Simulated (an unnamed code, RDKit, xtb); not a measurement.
# C4H9NS: ranking a sample of isomers

Which of a sample of isomers of C4H9NS is the most stable in the gas at 298.15 K, and what are its properties? The sample is small against all isomers, and the most stable one of this formula need not be in it.

Plan: many cheap relaxations first (GFN2-xTB), then density-functional screening, relaxation at B3LYP/def2-SVP, vibrations (at GFN2-xTB) and a final energy. The numbers are computed, not measured.

### 1 Drawing up candidates

Isomers were taken from a list of plausible structures; this is a sample, not all of them. That gives 4 candidates.

| label | SMILES | spin |
| --- | --- | --- |
| c491 | C/C(S)=C/CN | singlet |
| c502 | CC(=S)CCN | singlet |
| c518 | C=C(S)CCN | singlet |
| c564 | C/C(S)=C\CN | singlet |

Candidates are built by distance geometry, with a force field where one applies, in up to four conformers (letters a to d).

### 2 Cheap relaxation of all starts

All 14 starts are relaxed the same way. One of them, c518c (taken from a list of tautomers, embedded by distance geometry and MMFF94), in full:

File start.xyz:

```xyz
15
c518c
C      2.346166     0.654143     0.415577
C      1.126891     1.105810     0.062977
C      0.005072     0.188569    -0.297899
C     -0.489048     0.331515    -1.758559
N     -1.327999     1.518284    -1.955773
S      0.852253     2.834001     0.198468
H      3.144680     1.315845     0.722441
H      2.573266    -0.358660     0.378979
H     -0.246011     2.883364    -0.591252
H      0.304017    -0.836203    -0.143193
H     -0.826389     0.316776     0.390582
H      0.338754     0.433088    -2.401548
H     -1.011753    -0.550700    -2.030889
H     -1.669844     1.505817    -2.925330
H     -2.210425     1.336888    -1.406269
```

Command:

```console
$ xtb start.xyz --gfn 2 --opt
```

The program printed, shortened:

```text
* xtb version 6.7.1
[...]
          :  # basis functions                  39          :
[...]
          :  # electrons                        36          :
[...]
          :  Hamiltonian                  GFN2-xTB          :
[...]
          :  net charge                          0          :
          :  unpaired electrons                  0          :
[...]
   *** convergence criteria satisfied after 11 iterations ***
[...]
   *** GEOMETRY OPTIMIZATION CONVERGED AFTER 11 ITERATIONS ***
[...]
   *** convergence criteria satisfied after 3 iterations ***
[...]
         ::                     SUMMARY                     ::
         :::::::::::::::::::::::::::::::::::::::::::::::::::::
         :: total energy             -19.277276357757 Eh    ::
         :: gradient norm              0.000591774048 Eh/a0 ::
         :: HOMO-LUMO gap              3.989988408672 eV    ::
         ::.................................................::
         :: SCC energy               -19.525034248013 Eh    ::
         :: -> isotropic ES            0.015816935880 Eh    ::
         :: -> anisotropic ES          0.001674114592 Eh    ::
         :: -> anisotropic XC          0.014542317202 Eh    ::
         :: -> dispersion             -0.010337204469 Eh    ::
         :: repulsion energy           0.247757890256 Eh    ::
         :: add. restraining           0.000000000000 Eh    ::
         :: total charge              -0.000000000000 e     ::
         :::::::::::::::::::::::::::::::::::::::::::::::::::::
[...]
        18        2.0000           -0.3516459              -9.5688 (HOMO)
        19                         -0.2050165              -5.5788 (LUMO)
[...]
     #   Z          covCN         q      C6AA      α(0)
     1   6 C        2.903    -0.112    30.833     9.105
     2   6 C        2.932     0.056    26.744     8.481
     3   6 C        3.833    -0.067    21.753     6.636
     4   6 C        3.730     0.026    20.233     6.421
     5   7 N        2.629    -0.329    28.465     7.924
     6  16 S        1.988    -0.298   153.983    20.885
     7   1 H        0.926     0.046     2.373     2.409
     8   1 H        0.926     0.032     2.554     2.499
     9   1 H        0.922     0.207     1.066     1.615
    10   1 H        0.924     0.044     2.395     2.420
    11   1 H        0.924     0.052     2.301     2.372
    12   1 H        0.924     0.042     2.421     2.433
    13   1 H        0.923     0.011     2.873     2.651
    14   1 H        0.860     0.145     1.437     1.878
[...]
     #   Z sym  total        # sym  WBO       # sym  WBO       # sym  WBO
 ---------------------------------------------------------------------------
     1   6 C    3.986 --     2 C    1.878     7 H    0.975     8 H    0.971
                             6 S    0.106
     2   6 C    3.966 --     1 C    1.878     6 S    1.051     3 C    1.015
     3   6 C    3.996 --     2 C    1.015     4 C    0.991    10 H    0.970
                            11 H    0.963
     4   6 C    3.983 --     5 N    1.018     3 C    0.991    12 H    0.976
                            13 H    0.971
     5   7 N    3.090 --     4 C    1.018    15 H    0.965    14 H    0.964
     6  16 S    2.145 --     2 C    1.051     9 H    0.886     1 C    0.106
     7   1 H    0.998 --     1 C    0.975
     8   1 H    0.999 --     1 C    0.971
     9   1 H    0.957 --     6 S    0.886
    10   1 H    0.998 --     3 C    0.970
[...]
molecular dipole:
                 x           y           z       tot (Debye)
 q only:       -0.766      -0.590      -0.573
   full:       -1.057      -1.103      -0.836       4.427
molecular quadrupole (traceless):
[...]
          | TOTAL ENERGY              -19.277276357757 Eh   |
          | GRADIENT NORM               0.000591774048 Eh/α |
          | HOMO-LUMO GAP               3.989988408672 eV   |
           -------------------------------------------------
[...]
```

### 3 What the search left

14 of the 14 relaxations converged. 14 distinct structures remain:

| label | start | SMILES after | spin | energy (kcal/mol) |
| --- | --- | --- | --- | --- |
| c502d | drawn | CC(=S)CCN | singlet | 0.0 |
| c502c | drawn | CC(=S)CCN | singlet | 1.2 |
| c502a | drawn | CC(=S)CCN | singlet | 2.5 |
| c502b | drawn | CC(=S)CCN | singlet | 3.2 |
| c491a | drawn | C/C(S)=C/CN | singlet | 6.4 |
| c491b | drawn | C/C(S)=C/CN | singlet | 6.4 |
| c564b | drawn | C/C(S)=C\CN | singlet | 6.5 |
| c491c | drawn | C/C(S)=C/CN | singlet | 6.7 |
| c518c | drawn | C=C(S)CCN | singlet | 7.3 |
| c564c | drawn | C/C(S)=C\CN | singlet | 8.0 |
| c564a | drawn | C/C(S)=C\CN | singlet | 8.1 |
| c518b | drawn | C=C(S)CCN | singlet | 8.6 |
| c518a | drawn | C=C(S)CCN | singlet | 8.8 |
| c518d | drawn | C=C(S)CCN | singlet | 10.3 |

### 4 Single points on the low minima

A choice of the minima (the low ones first, few conformers of a pattern, up to a cap) and the lowest that fell apart get a single point at r2SCAN-D4/def2-SVP on the tight-binding geometry, and one at HF/STO-3G for comparison. Some singlets are also tried as triplets at the same geometry (label ending in t). Within 40 kcal/mol but not screened, among others: c502a, c502b, c491c, c564a, c518a, c518d. The first, c502d:

File input.yaml:

```yaml
crystal:
  periodic: [false, false, false]
  atoms:
    - {symbol: C, position_ang: [0.603450, -0.969961, 0.781805]}
    - {symbol: C, position_ang: [-0.057262, 0.119024, 1.551536]}
    - {symbol: C, position_ang: [0.698878, 1.383759, 1.730526]}
    - {symbol: C, position_ang: [0.338011, 2.390809, 0.588274]}
    - {symbol: "N", position_ang: [-1.005475, 2.891702, 0.603430]}
    - {symbol: S, position_ang: [-1.586673, -0.026356, 2.097726]}
    - {symbol: H, position_ang: [-0.089172, -1.783996, 0.585330]}
    - {symbol: H, position_ang: [0.991145, -0.584571, -0.161558]}
    - {symbol: H, position_ang: [1.451929, -1.356992, 1.348291]}
    - {symbol: H, position_ang: [1.774143, 1.203174, 1.697116]}
    - {symbol: H, position_ang: [0.436080, 1.852644, 2.680645]}
    - {symbol: H, position_ang: [0.511377, 1.908289, -0.377621]}
    - {symbol: H, position_ang: [1.017972, 3.242195, 0.673852]}
    - {symbol: H, position_ang: [-1.199520, 3.388789, 1.465957]}
    - {symbol: H, position_ang: [-1.681284, 2.138282, 0.522718]}
basis:
  gaussian:
    orbitals: def2-SVP
hamiltonian:
  xc: {name: r2SCAN}
  dispersion: d4
scf:
  lower_state_search: "off"
output: {orbitals: {seedname: orbitals}}
```

Command:

```console
$ dft run input.yaml --threads 2 --pin off --max-ram 5220MiB --events-out events.jsonl --progress --plain --runs-dir runs
```

The program printed, shortened:

```text
Warning: RAYON_NUM_THREADS=2 ignored (pool sized by the plan → 2); use --threads N
Functional definition: r2SCAN
  name "r2SCAN"
[...]
1531 factors; their error is unknown
[...]
mean field -16607.87148146 eV, -610.3280197239 hartree, gradient 8.9e-6 eV, S^2 0.000000; 0 other end points of the search recorded, 0 dependent functions left out
reference -16607.87149165 eV, -610.3280200986 hartree; 28, 28 occupied and 105, 105 virtual orbitals, 1531 factors
Total energy: -16607.96495997 eV, -610.3314549959 hartree
Checks for a lower state left out: stability, starts, cluster_reference, orbital_swaps, neighbouring_geometries, increment
```

Wall time 1.4 s (2 threads of Intel Xeon 6975P-C (Granite Rapids), shared host); peak memory 0.18 GiB.

Relative energies in kcal/mol, each column from its lowest structure that stays in one piece:

| label | SMILES | spin | GFN2-xTB | HF/STO-3G | r2SCAN-D4/def2-SVP |
| --- | --- | --- | --- | --- | --- |
| c502d | CC(=S)CCN | singlet | 0.0 | 2.2 | 0.0 |
| c502c | CC(=S)CCN | singlet | 1.2 | 2.1 | 1.7 |
| c491a | C/C(S)=C/CN | singlet | 6.4 | 0.0 | 5.3 |
| c518c | C=C(S)CCN | singlet | 7.3 | 3.7 | 5.5 |
| c491b | C/C(S)=C/CN | singlet | 6.4 | 0.9 | 6.0 |
| c564b | C/C(S)=C\CN | singlet | 6.5 | 0.9 | 7.3 |
| c518b | C=C(S)CCN | singlet | 8.6 | 2.6 | 8.4 |
| c564c | C/C(S)=C\CN | singlet | 8.0 | 1.4 | 9.4 |
| c502dt | CC(=S)CCN | triplet | – | – | 46.2 |
| c491at | C/C(S)=C/CN | triplet | – | – | 94.9 |

### 5 Refinement at B3LYP/def2-SVP

4 candidates are relaxed at B3LYP/def2-SVP (chosen among the lowest in one piece, one conformer a pattern). The first, c502d:

File input.yaml:

```yaml
basis:
  gaussian: {orbitals: def2-SVP}
crystal:
  periodic: [false, false, false]
  atoms:
    - symbol: C
      position_ang: [0.603450, -0.969961, 0.781805]
    - symbol: C
      position_ang: [-0.057262, 0.119024, 1.551536]
    - symbol: C
      position_ang: [0.698878, 1.383759, 1.730526]
    - symbol: C
      position_ang: [0.338011, 2.390809, 0.588274]
    - symbol: "N"
      position_ang: [-1.005475, 2.891702, 0.603430]
    - symbol: S
      position_ang: [-1.586673, -0.026356, 2.097726]
    - symbol: H
      position_ang: [-0.089172, -1.783996, 0.585330]
    - symbol: H
      position_ang: [0.991145, -0.584571, -0.161558]
    - symbol: H
      position_ang: [1.451929, -1.356992, 1.348291]
    - symbol: H
      position_ang: [1.774143, 1.203174, 1.697116]
    - symbol: H
      position_ang: [0.436080, 1.852644, 2.680645]
    - symbol: H
      position_ang: [0.511377, 1.908289, -0.377621]
    - symbol: H
      position_ang: [1.017972, 3.242195, 0.673852]
    - symbol: H
      position_ang: [-1.199520, 3.388789, 1.465957]
    - symbol: H
      position_ang: [-1.681284, 2.138282, 0.522718]
hamiltonian: {xc: {name: B3LYP}}
scf: {lower_state_search: off}
relax: {f_tol: 0.006}
```

Command:

```console
$ dft run input.yaml --threads 2 --pin off --max-ram 5220MiB --events-out events.jsonl --progress --plain --runs-dir runs
```

The program printed, shortened:

```text
Warning: RAYON_NUM_THREADS=2 ignored (pool sized by the plan → 2); use --threads N
[...]
Functional definition: B3LYP
  name "B3LYP"
[...]
1499 factors; integrals over basis functions are off by at most 3.3e-4 eV
[...]
mean field -16612.60221568 eV, -610.5018710000 hartree, gradient 5.5e-6 eV, S^2 0.000000; 0 other end points of the search recorded, 0 dependent functions left out
[...]
reference -16612.60246770 eV, -610.5018802614 hartree; 28, 28 occupied and 105, 105 virtual orbitals, 1499 factors
relax step   1: F+E_penalty+E_count = -16612.60221568 eV  Δ(F+E_penalty+E_count) = +0.000e0 eV  max|allowed force component| = 5.550e-1 eV/Å  Δτ_max = 0.0000 Å  (17 SCF iters, accepted)
[...]
relax step   3: F+E_penalty+E_count = -16612.65904523 eV  Δ(F+E_penalty+E_count) = -4.976e-3 eV  max|allowed force component| = 8.266e-2 eV/Å  Δτ_max = 0.0347 Å  (21 SCF iters, accepted)
[...]
Atom 6 at    -0.038848    -1.859343     0.598286 Å, force    -0.000035     0.000873     0.000724 eV/Å
Atom 7 at     1.006683    -0.610277    -0.166361 Å, force    -0.000223    -0.000955    -0.000415 eV/Å
Atom 8 at     1.501922    -1.346073     1.361134 Å, force    -0.000261     0.000515    -0.000408 eV/Å
Atom 9 at     1.756531     1.185834     1.673613 Å, force    -0.000432    -0.000286     0.001173 eV/Å
Atom 10 at     0.432120     1.833813     2.684205 Å, force    -0.000131     0.000310    -0.000439 eV/Å
Atom 11 at     0.510190     1.937699    -0.395620 Å, force    -0.001348    -0.000116    -0.001204 eV/Å
Atom 12 at     1.047365     3.231833     0.673789 Å, force     0.000892     0.001018     0.000322 eV/Å
Atom 13 at    -1.189613     3.469525     1.456507 Å, force     0.000597    -0.002733    -0.003712 eV/Å
Atom 14 at    -1.716246     2.225737     0.545888 Å, force     0.001261     0.002590     0.000916 eV/Å
Dipole moment:     0.487564    -0.016372    -0.008309 e Å
Checks for a lower state left out: stability, starts, cluster_reference, orbital_swaps, neighbouring_geometries, increment
```

Run time: 18 s. Hardware: 2 threads of Intel Xeon 6975P-C (Granite Rapids), shared host; peak memory 0.34 GiB.

Energy change by step (eV): 0.0000, -0.0519, -0.0568, -0.0573, -0.0575, -0.0575, -0.0576, -0.0576, -0.0576.

After the run. Bond lengths: C1–C2 1.505 Å, C2–C3 1.504 Å, C3–C4 1.568 Å, C4–N5 1.443 Å, C2–S6 1.641 Å, C1–H7 1.097 Å, C1–H8 1.105 Å, C1–H9 1.105 Å, C3–H10 1.104 Å, C3–H11 1.101 Å, C4–H12 1.104 Å, C4–H13 1.103 Å, N5–H14 1.021 Å, N5–H15 1.021 Å. Some angles: C1–C2–C3 115.9°, C1–C2–S6 122.2°, C3–C2–S6 121.8°, C2–C3–C4 112.3°, C3–C4–N5 117.3°, C2–C1–H7 111.8°, C2–C1–H8 110.4°, C2–C1–H9 109.6°, C2–C3–H10 110.2°, C2–C3–H11 109.9°.

### 6 After refinement

| label | spin | r2SCAN-D4/def2-SVP (kcal/mol) | B3LYP/def2-SVP, relaxed (kcal/mol) | time |
| --- | --- | --- | --- | --- |
| c502d | singlet | 0.0 | 0.0 | 18 s |
| c491a | singlet | 5.3 | 3.6 | 19 s |
| c518c | singlet | 5.5 | 4.2 | 21 s |
| c564b | singlet | 7.3 | 5.1 | 31 s |

c502d: Bond lengths: C1–C2 1.505 Å, C2–C3 1.504 Å, C3–C4 1.568 Å, C4–N5 1.443 Å, C2–S6 1.641 Å, C1–H7 1.097 Å, C1–H8 1.105 Å, C1–H9 1.105 Å, C3–H10 1.104 Å, C3–H11 1.101 Å, C4–H12 1.104 Å, C4–H13 1.103 Å, N5–H14 1.021 Å, N5–H15 1.021 Å. Some angles: C1–C2–C3 115.9°, C1–C2–S6 122.2°, C3–C2–S6 121.8°, C2–C3–C4 112.3°, C3–C4–N5 117.3°, C2–C1–H7 111.8°, C2–C1–H8 110.4°, C2–C1–H9 109.6°, C2–C3–H10 110.2°, C2–C3–H11 109.9°.

c491a: Bond lengths: C1–C2 1.505 Å, C2–C3 1.345 Å, C3–C4 1.501 Å, C4–N5 1.463 Å, C2–S6 1.793 Å, C1–H7 1.100 Å, C1–H8 1.105 Å, C1–H9 1.103 Å, S6–H10 1.354 Å, C3–H11 1.096 Å, C4–H12 1.111 Å, C4–H13 1.107 Å, N5–H14 1.021 Å, N5–H15 1.020 Å. Some angles: C1–C2–C3 123.2°, C1–C2–S6 116.2°, C3–C2–S6 120.5°, C2–C3–C4 127.6°, C3–C4–N5 110.3°, C2–C1–H7 110.8°, C2–C1–H8 111.1°, C2–C1–H9 111.3°, C2–C3–H11 117.8°, C4–C3–H11 114.6°.

c518c: Bond lengths: C1–C2 1.343 Å, C2–C3 1.514 Å, C3–C4 1.540 Å, C4–N5 1.465 Å, C2–S6 1.787 Å, C1–H7 1.093 Å, C1–H8 1.094 Å, S6–H9 1.368 Å, C3–H10 1.102 Å, C3–H11 1.106 Å, C4–H12 1.103 Å, C4–H13 1.110 Å, N5–H14 1.020 Å, N5–H15 1.021 Å. Some angles: C1–C2–C3 122.0°, C1–C2–S6 120.0°, C3–C2–S6 117.9°, C2–C3–C4 116.2°, C3–C4–N5 112.3°, C2–C1–H7 121.8°, C2–C1–H8 120.7°, C2–C3–H10 107.9°, C2–C3–H11 109.4°, C4–C3–H10 107.9°.

c564b: Bond lengths: C1–C2 1.505 Å, C2–C3 1.347 Å, C3–C4 1.510 Å, C4–N5 1.466 Å, C2–S6 1.796 Å, C1–H7 1.104 Å, C1–H8 1.102 Å, C1–H9 1.099 Å, S6–H10 1.355 Å, C3–H11 1.098 Å, C4–H12 1.101 Å, C4–H13 1.105 Å, N5–H14 1.021 Å, N5–H15 1.021 Å. Some angles: C1–C2–C3 126.5°, C1–C2–S6 115.7°, C3–C2–S6 117.7°, C2–C3–C4 127.9°, C3–C4–N5 114.7°, C2–C1–H7 110.6°, C2–C1–H8 110.8°, C2–C1–H9 112.3°, C2–C3–H11 117.4°, C4–C3–H11 114.6°.

### 7 Vibrations and thermal terms

The lowest few go on as finalists. In this search the thermal terms come from GFN2-xTB at its own nearest minimum. The first, c502d:

File start.xyz:

```xyz
15
c502d
C      0.619062    -1.002929     0.791286
C     -0.086328     0.083118     1.557796
C      0.669390     1.373864     1.712557
C      0.319978     2.407311     0.585586
N     -1.011793     2.963708     0.588021
S     -1.616814    -0.097028     2.121340
H     -0.038848    -1.859343     0.598286
H      1.006683    -0.610277    -0.166361
H      1.501922    -1.346073     1.361134
H      1.756531     1.185834     1.673613
H      0.432120     1.833813     2.684205
H      0.510190     1.937699    -0.395620
H      1.047365     3.231833     0.673789
H     -1.189613     3.469525     1.456507
H     -1.716246     2.225737     0.545888
```

Command:

```console
$ xtb start.xyz --gfn 2 --ohess tight
```

The program printed, shortened:

```text
* xtb version 6.7.1
[...]
          :  # basis functions                  39          :
[...]
          :  # electrons                        36          :
[...]
          :  Hamiltonian                  GFN2-xTB          :
[...]
          :  net charge                          0          :
          :  unpaired electrons                  0          :
[...]
   *** convergence criteria satisfied after 12 iterations ***
[...]
   *** GEOMETRY OPTIMIZATION CONVERGED AFTER 10 ITERATIONS ***
[...]
   *** convergence criteria satisfied after 3 iterations ***
[...]
         ::                     SUMMARY                     ::
         :::::::::::::::::::::::::::::::::::::::::::::::::::::
         :: total energy             -19.288929937172 Eh    ::
         :: gradient norm              0.000103362057 Eh/a0 ::
         :: HOMO-LUMO gap              1.628896117100 eV    ::
         ::.................................................::
         :: SCC energy               -19.528071466686 Eh    ::
         :: -> isotropic ES            0.017355536383 Eh    ::
         :: -> anisotropic ES          0.002520968814 Eh    ::
         :: -> anisotropic XC          0.014679281846 Eh    ::
         :: -> dispersion             -0.010124969975 Eh    ::
         :: repulsion energy           0.239141529514 Eh    ::
         :: add. restraining           0.000000000000 Eh    ::
         :: total charge               0.000000000000 e     ::
         :::::::::::::::::::::::::::::::::::::::::::::::::::::
[...]
        18        2.0000           -0.3531047              -9.6085 (HOMO)
        19                         -0.2932441              -7.9796 (LUMO)
[...]
molecular dipole:
                 x           y           z       tot (Debye)
 q only:        1.035       0.242      -0.367
   full:        1.311      -0.013      -0.138       3.350
molecular quadrupole (traceless):
[...]
          | TOTAL ENERGY              -19.288929937175 Eh   |
          | TOTAL ENTHALPY            -19.154631251688 Eh   |
          | TOTAL FREE ENERGY         -19.195875206293 Eh   |
          | GRADIENT NORM               0.000103351047 Eh/α |
[...]
```

### 8 Zero-point energy and free-energy terms

As xtb prints them, at 298.15 K, with its own treatment of low modes:

| label | SMILES | spin | lowest mode (cm⁻¹) | zero-point (kcal/mol) | G − E (kcal/mol) |
| --- | --- | --- | --- | --- | --- |
| c502d | CC(=S)CCN | singlet | 58 | 78.8 | 58.4 |
| c491a | C/C(S)=C/CN | singlet | 45 | 76.3 | 55.7 |
| c518c | C=C(S)CCN | singlet | 62 | 77.0 | 57.2 |
| c564b | C/C(S)=C\CN | singlet | 24 | 76.4 | 55.6 |

### 9 The final energy

Each finalist gets a single point at CCSD(T)/def2-SVP + MP2/def2-TZVPP - MP2/def2-SVP.

c502d, CCSD(T)/def2-SVP:

File input.yaml:

```yaml
crystal:
  periodic: [false, false, false]
  atoms:
    - {symbol: C, position_ang: [0.619062, -1.002929, 0.791286]}
    - {symbol: C, position_ang: [-0.086328, 0.083118, 1.557796]}
    - {symbol: C, position_ang: [0.669390, 1.373864, 1.712557]}
    - {symbol: C, position_ang: [0.319978, 2.407311, 0.585586]}
    - {symbol: N, position_ang: [-1.011793, 2.963708, 0.588021]}
    - {symbol: S, position_ang: [-1.616814, -0.097028, 2.121340]}
    - {symbol: H, position_ang: [-0.038848, -1.859343, 0.598286]}
    - {symbol: H, position_ang: [1.006683, -0.610277, -0.166361]}
    - {symbol: H, position_ang: [1.501922, -1.346073, 1.361134]}
    - {symbol: H, position_ang: [1.756531, 1.185834, 1.673613]}
    - {symbol: H, position_ang: [0.432120, 1.833813, 2.684205]}
    - {symbol: H, position_ang: [0.510190, 1.937699, -0.395620]}
    - {symbol: H, position_ang: [1.047365, 3.231833, 0.673789]}
    - {symbol: H, position_ang: [-1.189613, 3.469525, 1.456507]}
    - {symbol: H, position_ang: [-1.716246, 2.225737, 0.545888]}
basis:
  gaussian:
    orbitals: def2-SVP
correlation:
  method: ccsd_t
  frozen_orbitals: {H: 0, C: 1, "N": 1, S: 5}
```

Command:

```console
$ dft run input.yaml --threads 2 --pin off --max-ram 5220MiB --events-out events.jsonl --progress --plain --runs-dir runs
```

The program printed, shortened:

```text
Warning: RAYON_NUM_THREADS=2 ignored (pool sized by the plan → 2); use --threads N
Functional definition: HF
  name "HF"
[...]
1358 factors; integrals over basis functions are off by at most 1.3e-3 eV
[...]
mean field -16555.00253841 eV, -608.3851219029 hartree, gradient 1.4e-6 eV, S^2 0.000000; 0 other end points of the search recorded, 0 dependent functions left out; unrestricted orbitals would lower it
10 core orbitals not correlated: weight in the atoms' cores, before any rotation towards them, 1.000 or more for the frozen orbitals, at most 0.000 for the correlated occupied ones
reference -16555.00253841 eV, -608.3851219029 hartree; 18, 18 occupied and 105, 105 virtual orbitals, 1358 factors
second order -23.52392866 eV of doubles, -0.00000000 eV of singles
cycle   1  -24.50202736 eV  change   -9.8e-1 eV  update   1.2e-1
[...]
cycle  12  -25.32791757 eV  change   -2.4e-5 eV  update   1.9e-5
perturbative correction -0.87930330 eV, -0.0323138004 hartree
Total energy: -16581.20975929 eV, -609.3482195061 hartree
```

It took 11 s on 2 threads of Intel Xeon 6975P-C (Granite Rapids), shared host; peak memory 1 GiB.

[end of part 1 of 2]
